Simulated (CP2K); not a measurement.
**BH2 (boron dihydride) at GFN2-xTB**

What is the vertical electron affinity of BH2 (boron dihydride) at GFN2-xTB? 

Program for the calculation: CP2K 2026.2.

2 further runs of the same task are left out: 1 that didn't finish, 1 set aside as unsound or not needed.

**1. Starting point**

BH2 has 3 atoms, charge 0, and is taken as a doublet. As SMILES, `[BH2]`. The shape is that of a GFN2-xTB optimisation.

Bond lengths: B1–H2 1.159 Å, B1–H3 1.159 Å. Angles: H2–B1–H3 128.4°.

**2. Energy and gradient at GFN2-xTB**

job.inp reads:

```
&GLOBAL
    PROJECT job
    RUN_TYPE ENERGY_FORCE
    PRINT_LEVEL MEDIUM
&END

&FORCE_EVAL
    METHOD Quickstep
    &DFT
        MULTIPLICITY 2
        UKS T
        &QS
            METHOD XTB
            EPS_DEFAULT 1.0E-10
            &XTB
                GFN_TYPE TBLITE
                &TBLITE
                    METHOD GFN2
                &END
                CHECK_ATOMIC_CHARGES F
            &END
        &END
        &POISSON
            PERIODIC NONE
            POISSON_SOLVER ANALYTIC
        &END
        &SCF
            SCF_GUESS ATOMIC
            EPS_SCF 1.0E-06
            MAX_SCF 150
            ADDED_MOS 4
            &DIAGONALIZATION
                ALGORITHM STANDARD
            &END
            &MIXING
                METHOD DIRECT_P_MIXING
                ALPHA 0.4
            &END
            &SMEAR ON
                METHOD FERMI_DIRAC
                ELECTRONIC_TEMPERATURE [K] 300
            &END
        &END
        &PRINT
            &MOMENTS
                PERIODIC F
                REFERENCE COM
                MAX_MOMENT 1
            &END
            &MO ON
                ENERGIES T
                OCCUPATION_NUMBERS T
                NDIGITS 6
                &EACH
                    QS_SCF 0
                &END
                ADD_LAST NUMERIC
            &END
            &HIRSHFELD OFF
            &END
        &END
    &END
    &SUBSYS
        &CELL
            ABC 10.8 11.8 10.7
            PERIODIC NONE
        &END
        &COORD
            B      5.794260     5.650655     5.542965
            H      5.811440     6.802205     5.675305
            H      4.988560     4.997795     5.024695
        &END
    &END
    &PRINT
        &FORCES ON
        &END
    &END
&END
```

Launch:

```
OMP_NUM_THREADS=1 cp2k.psmp -i job.inp > job.out 2>&1
```

Standard output, shortened:

```text
CP2K| version string:                                       CP2K version 2026.2
[...]
 GLOBAL| Method name                                                        CP2K
[...]
 GLOBAL| Run type                                                   ENERGY_FORCE
[...]
                             - Atoms:                                          3
[...]
                             - Spherical basis functions:                      6
[...]
 Number of electrons:                                                          3
[...]
  *** SCF run converged in     9 steps ***
[...]
  Fermi energy:                                                -0.29992418631904
[...]
 TB_DIPOLE| Moment [Debye]          0.36343514      -0.22980768       0.17788274
 TB_DIPOLE| Derivative [a.u.]       0.00000000       0.00000000       0.00000000
[...]
 ENERGY| Total FORCE_EVAL ( QS ) energy [hartree]             -2.141091008487154
 FORCES| Atomic forces [hartree/bohr]
 FORCES|   Atom     x               y               z               |f|
 FORCES|      1  2.82204873E-04 -2.00579987E-04  1.35764685E-04   3.71892419E-04
 FORCES|      2 -1.16656490E-04  1.64485021E-04 -4.74250994E-05   2.07155012E-04
 FORCES|      3 -1.65548384E-04  3.60949658E-05 -8.83395858E-05   1.91083742E-04
 FORCES| Sum    -2.63461128E-17  1.38981166E-17  1.56260638E-17
 FORCES| Total atomic force                                       3.36370209E-17
[...]
```

Run time: 0.28 s. Hardware: 1 thread of Arm Neoverse V1, shared host.

**3. The singlet anion**

mol.inp reads:

```
&GLOBAL
  PROJECT mol
  RUN_TYPE ENERGY_FORCE
  PRINT_LEVEL MEDIUM
&END GLOBAL

&FORCE_EVAL
  METHOD QS
  &DFT
    CHARGE -1
    &QS
      METHOD XTB
      EPS_DEFAULT 1.0E-10
      &XTB
        GFN_TYPE TBLITE
        &TBLITE
          METHOD GFN2
        &END TBLITE
        CHECK_ATOMIC_CHARGES F
      &END XTB
    &END QS
    &POISSON
      PERIODIC NONE
      POISSON_SOLVER ANALYTIC
    &END POISSON
    &SCF
      SCF_GUESS ATOMIC
      EPS_SCF 1.0E-06
      MAX_SCF 150
      ADDED_MOS 4
      &DIAGONALIZATION
        ALGORITHM STANDARD
      &END DIAGONALIZATION
      &MIXING
        METHOD DIRECT_P_MIXING
        ALPHA 0.4
      &END MIXING
      &SMEAR ON
        METHOD FERMI_DIRAC
        ELECTRONIC_TEMPERATURE [K] 300
      &END SMEAR
    &END SCF
    &PRINT
      &MOMENTS
        PERIODIC F
        REFERENCE COM
        MAX_MOMENT 1
      &END MOMENTS
      &MO ON
        ENERGIES T
        OCCUPATION_NUMBERS T
        NDIGITS 6
        &EACH
          QS_SCF 0
        &END EACH
        ADD_LAST NUMERIC
      &END MO
      &HIRSHFELD OFF
      &END HIRSHFELD
    &END PRINT
  &END DFT
  &SUBSYS
    &CELL
      ABC 10.8 11.8 10.7
      PERIODIC NONE
    &END CELL
    &COORD
      B      5.794260     5.650655     5.542965
      H      5.811440     6.802205     5.675305
      H      4.988560     4.997795     5.024695
    &END COORD
  &END SUBSYS
  &PRINT
    &FORCES ON
    &END FORCES
  &END PRINT
&END FORCE_EVAL
```

Launch:

```
OMP_NUM_THREADS=1 cp2k.psmp -i mol.inp -o mol.out
```

Standard output, shortened:

```text
CP2K| version string:                                       CP2K version 2026.2
[...]
 GLOBAL| Method name                                                        CP2K
[...]
 GLOBAL| Run type                                                   ENERGY_FORCE
[...]
                             - Atoms:                                          3
[...]
                             - Spherical basis functions:                      6
[...]
 Number of electrons:                                                          6
[...]
  *** SCF run converged in     8 steps ***
[...]
  Fermi energy:                                                 0.15017127783155
[...]
 TB_DIPOLE| Moment [Debye]          1.36284536      -0.86177528       0.66704037
 TB_DIPOLE| Derivative [a.u.]       0.00000000       0.00000000       0.00000000
[...]
 ENERGY| Total FORCE_EVAL ( QS ) energy [hartree]             -2.210225674021795
 FORCES| Atomic forces [hartree/bohr]
 FORCES|   Atom     x               y               z               |f|
 FORCES|      1  7.79842165E-02 -4.93436966E-02  3.81657684E-02   9.98647300E-02
 FORCES|      2 -2.51680016E-02  5.49965951E-02 -8.15165425E-03   6.10287084E-02
 FORCES|      3 -5.28162149E-02 -5.65289852E-03 -3.00141142E-02   6.10111045E-02
 FORCES| Sum    -6.93889390E-18  1.99493200E-17  3.46944695E-18
 FORCES| Total atomic force                                       2.14046882E-17
[...]
```

Wall time 0.26 s (1 thread of Arm Neoverse V1, shared host).

**4. Summary of results**

At GFN2-xTB:

| quantity | value |
| --- | --- |
| doublet BH2: total energy | -2.14109 Eh |
| doublet BH2: dipole moment (from atomic charges alone) | 0.47 D |
| doublet BH2: HOMO energy (highest over α and β) | -8.53 eV |
| doublet BH2: LUMO energy (lowest over α and β) | -7.79 eV |
| doublet BH2: largest force on an atom | 0.019 eV/Å |
| singlet anion: total energy | -2.21023 Eh |
| singlet anion: HOMO energy | 3.43 eV |
| singlet anion: LUMO energy | 4.74 eV |
| singlet anion: HOMO–LUMO gap | 1.31 eV |
| singlet anion: largest force on an atom | 5.135 eV/Å |
| vertical electron affinity (to the singlet anion) | 1.881 eV |

**Reading.** At fixed nuclei the extra electron is bound by 1.88 eV (182 kJ/mol). A minimal valence basis can't be trusted even for the sign of an electron affinity. No empirical shift is applied, and without it xTB methods put this difference several eV too high. The dipole (doublet BH2) comes from point charges on the atoms alone, without atomic dipoles, so it is partial. The HOMO (singlet anion) lies at positive energy, 3.43 eV: the electron is unbound at this level or held by a compact basis; values depend on the basis.
